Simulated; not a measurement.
The input, for the program:

```yaml
crystal:
  periodic: [false, false, false]
  atoms:
    - {symbol: B, position_ang: [-0.617176, 0.000000, 0.494234]}
    - {symbol: Be, position_ang: [0.711864, 0.000000, -0.738626]}
    - {symbol: H, position_ang: [0.254813, 0.000000, 1.303120]}
basis:
  gaussian: {orbitals: 6-31G}
magnetization: {spin_polarized: false, initial_magnetization: 2}
correlation: {method: fic_mrcisd_q, electrons: outside_noble_gas, active_space: {window: {electrons: 6, orbitals: 9}, shells: [{species: B, l: s, shell: 2}, {species: B, l: p, shell: 2}, {species: Be, l: s, shell: 2}, {species: Be, l: p, shell: 2}, {species: H, l: s, shell: 1}]}}
```

```sh
$ dft run in.yaml --threads 1 --pin off --events-out ev --progress --plain --max-ram 2393MiB
```

Output:

```
455 factors; integrals over basis functions are off by at most 1.9e-7 eV
mean field evaluation 1: about -1078.9778 eV, gradient 7.2e0 eV
mean field evaluation 2: about -1078.9791 eV, gradient 7.2e0 eV
mean field evaluation 4: about -1079.5771 eV, gradient 1.3e0 eV
mean field evaluation 8: about -1079.6266 eV, gradient 2.0e-1 eV
mean field evaluation 16: about -1079.6461 eV, gradient 6.2e-1 eV
mean field evaluation 32: about -1078.4395 eV, gradient 1.1e1 eV
mean field -1080.47919619 eV, -39.7068780849 hartree, gradient 3.3e-6 eV, S^2 2.000000; 6 other end points of the search recorded, 0 dependent functions left out
reference -1080.47919619 eV, -39.7068780849 hartree; 6, 4 occupied and 14, 16 virtual orbitals, 455 factors
state -1081.82825096 eV, -39.7564549334 hartree
contracted CI cycle   1: correlation 0.00000000 eV, 0.0000000000 hartree, residual 4.35e0 eV
contracted CI cycle   2: correlation -0.43373580 eV, -0.0159394967 hartree, residual 1.02e0 eV
contracted CI cycle   3: correlation -0.45496674 eV, -0.0167197194 hartree, residual 2.35e-1 eV
contracted CI cycle   4: correlation -0.45608715 eV, -0.0167608936 hartree, residual 6.10e-2 eV
contracted CI cycle   5: correlation -0.45615607 eV, -0.0167634264 hartree, residual 1.57e-2 eV
contracted CI cycle   6: correlation -0.45616089 eV, -0.0167636035 hartree, residual 4.25e-3 eV
contracted CI cycle   7: correlation -0.45616125 eV, -0.0167636169 hartree, residual 1.13e-3 eV
state -1081.82825096 eV, -39.7564549334 hartree; corrected -1082.29025286 eV, -39.7734331899 hartree
Total energy: -1082.29025286 eV, -39.7734331899 hartree
Checks for a lower state left out: starts, orbital_swaps
```

Natural occupations: 1.9729 1.9380 0.9945 0.9924 0.0329 0.0261 0.0196 0.0121 0.0115.

Ran on 1 thread of Intel Xeon, shared host: 3.3 s wall, 0.33 GiB peak host memory.
